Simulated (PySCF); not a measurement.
Cost of one run: excited-state job, chloroketene, `C(=C=O)Cl`.

Method: TDDFT PBE0/def2-SVPD, vertical, gas phase, core orbitals frozen in the response (PySCF 2.14.0, density-fitted response routines). Geometry: GFN2-xTB. Work: 8 singlets by full TDDFT, 3 Tamm–Dancoff triplets, polarisability, density fitting. A driver script takes a list of jobs; this job's settings line and coordinates (Å) are shown.

Input:
```
{"job": {"kind": "uv", "xc": "PBE0", "basis": "def2-SVPD", "nstates": 8, "ntriplets": 3}, "charge": 0, "multiplicity": 1}
O      1.979815    -0.326476    -0.003590
C      0.848328    -0.071119    -0.003287
C     -0.414372     0.221849    -0.001348
Cl    -1.612948    -1.048019    -0.011023
H     -0.792201     1.226618     0.002063
```

Hardware: x86-64 server, one thread, on a shared host.

Q: How large is the basis?

A: 98 functions for 38 electrons, with 394 fitting functions; the fitted three-index integrals, 394 × 98 × 99/2 numbers of 8 bytes, come to 15 MiB.

Q: Estimate the wall time.

A: About 2.3 s. The SCF took 13 cycles.

Q: At this speed, how long would 500 such jobs take on 16 cores, one job a core?

A: 500/16 gives 32 rounds of 2.3 s, about 74 s of wall time and 0.32 core-hours, if the jobs don't slow each other.

Times come from a shared host and carry two figures at best.

The run converged: HOMO -7.17 eV, LUMO -2.33 eV; lowest singlet 2.85 eV; lowest triplet 2.38 eV (Tamm–Dancoff); mean polarisability 40.7 au.
